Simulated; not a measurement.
A first, cheap relaxation of C₂H₄ClNO (`NC(=O)CCl`).

```yaml
crystal:
  periodic: [false, false, false]
  atoms:
    - {symbol: N, position_ang: [-0.224600, 0.955200, 0.883500]}
    - {symbol: C, position_ang: [0.466200, -0.068400, 0.447100]}
    - {symbol: O, position_ang: [1.451900, -0.388900, 1.045300]}
    - {symbol: C, position_ang: [0.004100, -0.850600, -0.727100]}
    - {symbol: Cl, position_ang: [-0.861400, 0.192900, -1.929000]}
    - {symbol: H, position_ang: [0.142500, 1.595500, 1.588700]}
    - {symbol: H, position_ang: [-0.890600, 1.447000, 0.231600]}
    - {symbol: H, position_ang: [-0.758500, -1.576500, -0.370100]}
    - {symbol: H, position_ang: [0.758800, -1.352500, -1.187200]}
basis:
  gaussian: {orbitals: def2-SVP}
hamiltonian: {xc: pbe, dispersion: d4}
relax: {f_tol: 0.03, max_steps: 200}
```

```sh
$ dft run in.yaml --threads 4 --pin off --events-out ev --progress --plain
```

Output, abridged:

```
Functional definition: PBE
mean field -18179.04884551 eV, -668.0677228707 hartree, gradient 5.5e-5 eV, S^2 0.000000; 0 other end points of the search recorded, 0 dependent functions left out
relax step   1: F+E_penalty+E_count = -18179.23181777 eV  Δ(F+E_penalty+E_count) = +0.000e0 eV  max|allowed force component| = 3.948e0 eV/Å  Δτ_max = 0.0000 Å  (28 SCF iters, accepted)
mean field -18179.47483459 eV, -668.0833776805 hartree, gradient 1.0e-5 eV, S^2 0.000000; 0 other end points of the search recorded, 0 dependent functions left out
relax step   2: F+E_penalty+E_count = -18179.65499604 eV  Δ(F+E_penalty+E_count) = -4.232e-1 eV  max|allowed force component| = 1.302e0 eV/Å  Δτ_max = 0.0772 Å  (32 SCF iters, accepted)
mean field -18179.53080682 eV, -668.0854346222 hartree, gradient 1.1e-5 eV, S^2 0.000000; 0 other end points of the search recorded, 0 dependent functions left out
relax step   3: F+E_penalty+E_count = -18179.71109066 eV  Δ(F+E_penalty+E_count) = -5.609e-2 eV  max|allowed force component| = 7.303e-1 eV/Å  Δτ_max = 0.0652 Å  (30 SCF iters, accepted)
mean field -18179.53708395 eV, -668.0856653025 hartree, gradient 1.1e-5 eV, S^2 0.000000; 0 other end points of the search recorded, 0 dependent functions left out
relax step   4: F+E_penalty+E_count = -18179.71825735 eV  Δ(F+E_penalty+E_count) = -7.167e-3 eV  max|allowed force component| = 3.322e-1 eV/Å  Δτ_max = 0.0916 Å  (30 SCF iters, accepted)
mean field -18179.55380468 eV, -668.0862797778 hartree, gradient 9.7e-6 eV, S^2 0.000000; 0 other end points of the search recorded, 0 dependent functions left out
relax step   5: F+E_penalty+E_count = -18179.73405648 eV  Δ(F+E_penalty+E_count) = -1.580e-2 eV  max|allowed force component| = 1.278e-1 eV/Å  Δτ_max = 0.0429 Å  (32 SCF iters, accepted)
mean field -18179.56294354 eV, -668.0866156249 hartree, gradient 1.1e-5 eV, S^2 0.000000; 0 other end points of the search recorded, 0 dependent functions left out
relax step   6: F+E_penalty+E_count = -18179.74312799 eV  Δ(F+E_penalty+E_count) = -9.072e-3 eV  max|allowed force component| = 2.744e-1 eV/Å  Δτ_max = 0.1864 Å  (37 SCF iters, accepted)
mean field -18179.57327011 eV, -668.0869951193 hartree, gradient 1.2e-5 eV, S^2 0.000000; 0 other end points of the search recorded, 0 dependent functions left out
relax step   7: F+E_penalty+E_count = -18179.75324955 eV  Δ(F+E_penalty+E_count) = -1.012e-2 eV  max|allowed force component| = 6.360e-2 eV/Å  Δτ_max = 0.0654 Å  (31 SCF iters, accepted)
mean field -18179.57116430 eV, -668.0869177321 hartree, gradient 1.1e-5 eV, S^2 0.000000; 0 other end points of the search recorded, 0 dependent functions left out
relax step   8: F+E_penalty+E_count = -18179.75097073 eV  Δ(F+E_penalty+E_count) = +2.279e-3 eV  max|allowed force component| = 2.851e-1 eV/Å  Δτ_max = 0.1005 Å  (31 SCF iters, rejected (line search))
mean field -18179.57451544 eV, -668.0870408843 hartree, gradient 2.4e-5 eV, S^2 0.000000; 0 other end points of the search recorded, 0 dependent functions left out
relax step   9: F+E_penalty+E_count = -18179.75454986 eV  Δ(F+E_penalty+E_count) = -1.300e-3 eV  max|allowed force component| = 5.798e-2 eV/Å  Δτ_max = 0.0503 Å  (30 SCF iters, accepted)
mean field -18179.57519399 eV, -668.0870658206 hartree, gradient 1.2e-5 eV, S^2 0.000000; 0 other end points of the search recorded, 0 dependent functions left out
relax step  10: F+E_penalty+E_count = -18179.75526006 eV  Δ(F+E_penalty+E_count) = -7.102e-4 eV  max|allowed force component| = 4.348e-2 eV/Å  Δτ_max = 0.0233 Å  (32 SCF iters, accepted)
mean field -18179.57538849 eV, -668.0870729682 hartree, gradient 1.0e-5 eV, S^2 0.000000; 0 other end points of the search recorded, 0 dependent functions left out
relax step  11: F+E_penalty+E_count = -18179.75541932 eV  Δ(F+E_penalty+E_count) = -1.593e-4 eV  max|allowed force component| = 2.279e-2 eV/Å  Δτ_max = 0.0099 Å  (32 SCF iters, accepted)
mean field -18179.57538849 eV, -668.0870729682 hartree, gradient 1.8e-5 eV, S^2 0.000000; 1 other end points of the search recorded, 0 dependent functions left out
Total energy: -18179.75544860 eV, -668.0936900554 hartree
Atom 0 at    -0.102875     1.134465     0.762636 Å, force     0.011225    -0.003482     0.019705 eV/Å
Atom 1 at     0.420389    -0.098589     0.541409 Å, force     0.021726     0.003187     0.012604 eV/Å
Atom 2 at     1.217974    -0.673125     1.275247 Å, force    -0.020876     0.015430    -0.002929 eV/Å
Atom 3 at    -0.033203    -0.824143    -0.731724 Å, force    -0.019269    -0.005065    -0.022788 eV/Å
Atom 4 at    -1.186802     0.064615    -1.806936 Å, force     0.009161    -0.006217     0.009387 eV/Å
Atom 5 at     0.177738     1.641994     1.601492 Å, force     0.000779    -0.004634    -0.009294 eV/Å
Atom 6 at    -0.757658     1.550077     0.098799 Å, force    -0.002709    -0.010322    -0.007247 eV/Å
Atom 7 at    -0.514846    -1.774496    -0.431348 Å, force     0.005626     0.007530    -0.002655 eV/Å
Atom 8 at     0.867682    -1.067098    -1.326774 Å, force    -0.005663     0.003573     0.003216 eV/Å
Dipole moment:    -0.252928     0.343517    -0.091059 e Å
```

It took 13 s on 4 threads of a server CPU on a shared host, with 0.15 GiB of host memory at the peak.
